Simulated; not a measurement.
Relative stability

The two ends of one reaction step of C₂H₄FO, doublet (PBE0-D4/def2-TZVP).

A:

| atom | x (Å) | y (Å) | z (Å) |
| --- | --- | --- | --- |
| C1 | -1.2521 | -0.6932 | -0.6091 |
| O2 | -1.8873 | -1.3733 | 0.1441 |
| C3 | 1.1539 | 0.6059 | 0.6545 |
| F4 | 1.4532 | 1.2123 | -0.4918 |
| H5 | -0.4246 | -1.1046 | -1.2208 |
| H6 | -1.4657 | 0.3843 | -0.7547 |
| H7 | 1.7573 | -0.2613 | 0.8870 |
| H8 | 0.6652 | 1.2299 | 1.3908 |

B:

```
8
angstrom
C -0.5917 -0.3213 -0.3162
O -1.3381 -1.1166 0.4824
C 0.6030 0.3110 0.3726
F 1.2843 1.0970 -0.5359
H -0.2720 -0.9078 -1.1992
H -1.2481 0.4540 -0.7564
H 1.2837 -0.4580 0.7477
H 0.2788 0.9416 1.2049
```

Basis: def2-TZVPP; cores frozen in the correlated methods; orbitals are unrestricted. B3LYP uses VWN-RPA correlation.

(1) Which structure is lower at CCSD(T), and by how much? (Judge from chemistry; the value comes from the calculation.)

No T1 diagnostic of these runs exceeds 0.017. ⟨S²⟩ of the unrestricted Hartree–Fock references: 0.76 to 0.77 (a pure state has 0.75).

Results:

(1) Computed: B, by 13.65 kcal/mol (electronic energy, against the other). By their contacts, A is a complex of CH₂F ([CH2][F]) + CH₂O ([CH2][O]) and B is C₂H₄FO ([O][CH2][CH2][F]).

All methods give the same order:

```tsv
method	E(B) − E(A) (kcal/mol)
SPW92	-22.14
PBE-D4	-15.00
BLYP-D4	-10.59
r2SCAN-D4	-16.23
B97M-V	-17.24
PBE0-D4	-18.74
B3LYP-D4	-14.07
r2SCAN0-D4	-19.31
BHLYP-D4	-18.95
CAM-B3LYP-D4	-16.21
wB97X-V	-18.01
wB97M-V	-16.34
B2PLYP	-12.60
PBE-QIDH	-17.87
RPA on PBE	-14.21
HF	-19.79
MP2	-9.53
CCSD	-14.76
CCSD(T)	-13.65
```

Labels in which every atom is bracketed show which atoms are joined, not bond orders.

For scale, one of the runs: CCSD(T)/def2-TZVPP, 180 basis functions (an equivalent command: `dft run in.yaml --threads 4`). The run took 91 s on 4 CPU threads (shared host), with 5 GiB of host memory at its peak.
